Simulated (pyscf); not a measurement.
One atom transfer on the doublet surface with elements of a group swapped. ωB97M-D3(BJ)/def2-TZVP, kJ/mol, from the separated reactants. Optimised with ωB97X-D3(BJ)/def2-SVP in PySCF.

```csv
step,barrier,reaction energy,imaginary mode (i cm⁻¹)
`[CH3][CH][F]` [doublet] + `[FH]` -> `[CH3][CH]([F])[F]` + `[H]` [doublet],202.2,+58.5,1960
`[CH3][CH][Cl]` [doublet] + `[ClH]` → `[CH3][CH]([Cl])[Cl]` + `[H]` [doublet],…,…,1172
```

**Question.** Fill in the missing entries.

**Answer.** 
- `[CH3][CH][Cl]` [doublet] + `[ClH]` → `[CH3][CH]([Cl])[Cl]` + `[H]` [doublet], barrier: 144.5
- `[CH3][CH][Cl]` [doublet] + `[ClH]` → `[CH3][CH]([Cl])[Cl]` + `[H]` [doublet], reaction energy: +102.7

Row 1: On the reactant side the descent ends in a complex (not fully relaxed), 18.7 kJ/mol under the separated species and 228.9 kJ/mol under the saddle at ωB97X-D3(BJ)/def2-TZVP. Each row is the saddle that its search found.
